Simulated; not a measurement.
We consider rock-salt YN, described by PBEsol-D3(BJ) (PAW).

Numerical settings: plane-wave cutoff 520 eV, 12×12×12 k mesh, Fermi–Dirac smearing 0.01 eV, scalar-relativistic PAW data made under PBE.

Cell (relaxed at this level):

```xyz
2
Lattice="0.0000 2.4102 2.4102 2.4102 0.0000 2.4102 2.4102 2.4102 0.0000" Properties=species:S:1:pos:R:3 pbc="T T T"
Y      0.0000     0.0000     0.0000
N      2.4102     2.4102     2.4102
```

Problem. Estimate the band gap, direct gap at Γ, pressure derivative B′ of the bulk modulus, bulk modulus and smallest direct gap on the k points sampled that the calculation returns.

Solution. 
- band gap = 0.03 eV
- direct gap at Γ = 3.16 eV
- pressure derivative B′ of the bulk modulus = 4.1
- bulk modulus = 180 GPa
- smallest direct gap on the k points sampled = 0.39 eV

Spin–orbit coupling is not included; it can close the smallest gap of 0.03 eV.

Static lattice: no zero-point or thermal effects.

It cost very roughly 9 core-seconds of CPU time.
